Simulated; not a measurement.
Antifluorite Na2Se, treated with RPBE (plane waves, PAW).

Numerical settings: plane-wave cutoff 520 eV, 8×8×8 k mesh, Fermi–Dirac smearing 0.01 eV, scalar-relativistic PAW data made under PBE.

On both sides of the equilibrium volume: at 27.604 Å³/atom the pressure is 0.45 GPa and the direct gap at Γ 2.141 eV; at 28.731 Å³/atom they are -0.42 GPa and 2.036 eV. The fitted bulk modulus is 21.5 GPa.

Work out the volume deformation potential of this gap and its pressure coefficient, in two ways.

a_V = dE_g/d ln V = (2.036 − 2.141)/ln(28.731/27.604) = -2.62 eV. Since dP = −B d ln V, dE_g/dP = −a_V/B = 122 meV/GPa. Straight from the pressures: (2.141 − 2.036)/(0.45 − (-0.42)) = 121 meV/GPa. At this level and over this range the gap at Γ widens under pressure.

Spin–orbit coupling is not included.

Note: the volume lies 7 % above that of the published cell.
